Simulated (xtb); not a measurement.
xtb input:

```bash
xtb mol.xyz --gfn 1 --sp --chrg -1 --uhf 0
```
mol.xyz:
```
5

N     -0.01174625     0.81294535     0.09531191
N     -0.00018216    -0.67601727    -0.08700131
H     -0.81512924     1.06903052    -0.49699109
H     -0.03991350    -1.09453720     0.84805997
H      0.93854167    -0.93298988    -0.40924308
```

Which total energy does the run end on?

-8.09859 Eh (GFN1-xTB).
